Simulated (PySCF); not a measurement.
Lewis adducts of In(CH3)3. All species are isolated molecules in the gas phase. One relaxed conformer stands for each flexible species; it need not be the lowest. Strings in code marks are SMILES.

The four lowest singlet excitations (Tamm–Dancoff). Method: ωB97X-D3(BJ)/def2-TZVP // B3LYP-D3(BJ)/def2-SVP run with PySCF. Excitations are Tamm–Dancoff values on a coarser integration grid. The basis has no diffuse functions, so Rydberg states are missing or too high.

```tsv
state	energy (eV)	wavelength (nm)	oscillator strength
S1	6.06	205	0.028
S2	6.10	203	0.024
S3	6.55	189	0.181
S4	6.73	184	0.219
```

Task: Name which member gives these states.
(A) [In(CH3)3(CO)]
(B) [In(CH3)3(CH3OH)]
(C) [In(CH3)3(NH3)]
(D) `c1ccncc1`

Result: B, [In(CH3)3(CH3OH)]
